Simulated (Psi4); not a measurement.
# PNH4 (SMILES N=[PH3]) at M06-L/cc-pwCVTZ (density fitting, sweep point 5)

Aim: the vertical electron affinity of PNH4 at M06-L/cc-pwCVTZ (density fitting, sweep point 5), from 2 runs. 

The results are computed with Psi4 1.11.

### Step 1. The structure to begin with

PNH4 has 6 atoms, charge 0, and is taken as a singlet. As SMILES, `N=[PH3]`. Geometry: relaxed at GFN2-xTB.

Bond lengths: N1–P2 1.541 Å, N1–H3 1.008 Å, P2–H4 1.400 Å, P2–H5 1.400 Å, P2–H6 1.376 Å. Angles: N1–P2–H4 122.7°, N1–P2–H5 122.7°, N1–P2–H6 107.3°, P2–N1–H3 115.5°, H4–P2–H5 97.9°, H4–P2–H6 101.3°, H5–P2–H6 101.2°.

### Step 2. A single-point energy at M06-L/cc-pwCVTZ (density fitting, sweep point 5)

job.in

```
memory 1.6 GB

molecule geom {
  0 1
  N      0.614450    -0.712610     0.868100
  P     -0.156770     0.225050    -0.081540
  H      1.035260    -1.519270     0.433750
  H     -1.299680    -0.179570    -0.781270
  H      0.465280     0.930830    -1.118320
  H     -0.658550     1.255570     0.679280
  symmetry c1
}

set basis cc-pwCVTZ
set puream true
set scf_type df
set dft_radial_points 99
set dft_spherical_points 590

result, w = energy('m06-l', return_wfn=True)
```

Run with:

```sh
psi4 job.in job.out -n 1
```

job.out:

```text
[...]
  Running in c1 symmetry.
[...]
  Nuclear repulsion =   66.191009531758780
[...]
  Multiplicity = 1
[...]
  Nalpha       = 13
  Nbeta        = 13
[...]
    Number of basis functions: 158
[...]
   @DF-RKS iter   1:  -398.15807636943953    1.55480e-01   5.84923e-03 DIIS/ADIIS
[...]
   @DF-RKS iter   9:  -398.50031391160132   -3.99074e-08   5.75963e-07 DIIS
[...]
    Orbital Energies [Eh]
    ---------------------
    Doubly Occupied:
       1A    -76.801886     2A    -14.116975     3A     -6.551847
       4A     -4.662023     5A     -4.661165     6A     -4.658607
       7A     -0.808747     8A     -0.602456     9A     -0.431693
      10A     -0.392663    11A     -0.376843    12A     -0.245052
      13A     -0.209751
[...]
  @DF-RKS Final Energy:  -398.50031391160132
   => Energetics <=
    Nuclear Repulsion Energy =             66.1910095317587803
    One-Electron Energy =                -680.1439630858774308
    Two-Electron Energy =                 247.2083598235756767
    DFT Exchange-Correlation Energy =     -31.7557201810583827
    Empirical Dispersion Energy =           0.0000000000000000
    VV10 Nonlocal Energy =                  0.0000000000000000
    Total Energy =                       -398.5003139116013244
[...]
 Multipole Moments:
 ------------------------------------------------------------------------------------
     Multipole            Electronic (a.u.)      Nuclear  (a.u.)        Total (a.u.)
 ------------------------------------------------------------------------------------
 L = 1.  Multiply by 2.5417464519 to convert [e a0] to [Debye]
 Dipole X            :          0.1177518           -0.4762264           -0.3584746
 Dipole Y            :         -0.0974736            0.3972499            0.2997763
 Dipole Z            :          0.2969353           -1.1746566           -0.8777213
 Magnitude           :                                                    0.9943664
[...]
```

Run time: 35 s. Hardware: 1 thread of Intel Xeon Platinum 8488C (Sapphire Rapids), shared host; peak memory 1.4 GiB.

### Step 3. The doublet anion

calc.inp

```
memory 1600 mb

molecule geom {
  -1 2
  N      0.614450    -0.712610     0.868100
  P     -0.156770     0.225050    -0.081540
  H      1.035260    -1.519270     0.433750
  H     -1.299680    -0.179570    -0.781270
  H      0.465280     0.930830    -1.118320
  H     -0.658550     1.255570     0.679280
  units angstrom
  symmetry c1
}

set reference uks
set puream true
set scf_type df
set dft_radial_points 99
set dft_spherical_points 590
set maxiter 150

e_tot, wfn = energy('m06-l/cc-pwCVTZ', return_wfn=True)
print_variables()
```

Run with:

```sh
psi4 -i calc.inp -o calc.out -n 1
```

calc.out:

```text
[...]
  Running in c1 symmetry.
[...]
  Nuclear repulsion =   66.191009531758780
[...]
  Multiplicity = 2
[...]
  Nalpha       = 14
  Nbeta        = 13
[...]
    Number of basis functions: 158
[...]
   @DF-UKS iter   1:  -397.89779353139807    4.15763e-01   6.68461e-03 ADIIS/DIIS
[...]
   @DF-UKS iter  14:  -398.40305561112785   -5.81496e-08   6.24576e-07 DIIS
[...]
   @S^2 Observed:                7.529738217E-01
[...]
    Orbital Energies [Eh]
    ---------------------
    Alpha Occupied:
       1A    -76.563492     2A    -13.879150     3A     -6.309898
       4A     -4.420721     5A     -4.420262     6A     -4.415887
       7A     -0.577751     8A     -0.377082     9A     -0.206408
      10A     -0.167164    11A     -0.153252    12A     -0.021100
      13A      0.013833    14A      0.183322
    Alpha Virtual:
      15A      0.219050    16A      0.239766    17A      0.270922
      18A      0.277073    19A      0.364195    20A      0.383165
      21A      0.447433    22A      0.475874    23A      0.494585
      24A      0.523320    25A      0.523821    26A      0.546928
[...]
  @DF-UKS Final Energy:  -398.40305561112785
   => Energetics <=
    Nuclear Repulsion Energy =             66.1910095317587803
    One-Electron Energy =                -686.1465172792231897
    Two-Electron Energy =                 253.4867124501042781
    DFT Exchange-Correlation Energy =     -31.9342603137677408
    Empirical Dispersion Energy =           0.0000000000000000
    VV10 Nonlocal Energy =                  0.0000000000000000
    Total Energy =                       -398.4030556111278543
[...]
 Multipole Moments:
 ------------------------------------------------------------------------------------
     Multipole            Electronic (a.u.)      Nuclear  (a.u.)        Total (a.u.)
 ------------------------------------------------------------------------------------
 L = 1.  Multiply by 2.5417464519 to convert [e a0] to [Debye]
 Dipole X            :          0.1022206           -0.4762264           -0.3740058
 Dipole Y            :          0.0430003            0.3972499            0.4402502
 Dipole Z            :          0.6725246           -1.1746566           -0.5021320
 Magnitude           :                                                    0.7654000
[...]
```

Wall time 77 s (1 thread of Intel Xeon Platinum 8488C (Sapphire Rapids), shared host); peak memory 1.4 GiB.

### Step 4. What came out

At M06-L/cc-pwCVTZ (density fitting, sweep point 5):

```
                                         quantity          value
                       singlet PNH4: total energy  -398.50031 Eh
                      singlet PNH4: dipole moment         2.53 D
                        singlet PNH4: HOMO energy       -5.71 eV
                        singlet PNH4: LUMO energy        0.13 eV
                      singlet PNH4: HOMO–LUMO gap        5.84 eV
                      doublet anion: total energy  -398.40306 Eh
doublet anion: HOMO energy (highest over α and β)        4.99 eV
 doublet anion: LUMO energy (lowest over α and β)        5.43 eV
                              doublet anion: ⟨S²⟩          0.753
vertical electron affinity (to the doublet anion)      -2.647 eV
```

In words: The anion lies 2.65 eV (255 kJ/mol) above the neutral: the electron isn't bound at this level, and such a value depends on the basis. Without diffuse functions anions come out too high. The HOMO (doublet anion) lies at positive energy, 4.99 eV, as semi-local functionals often give for anions; only total energies tell whether the electron is bound.
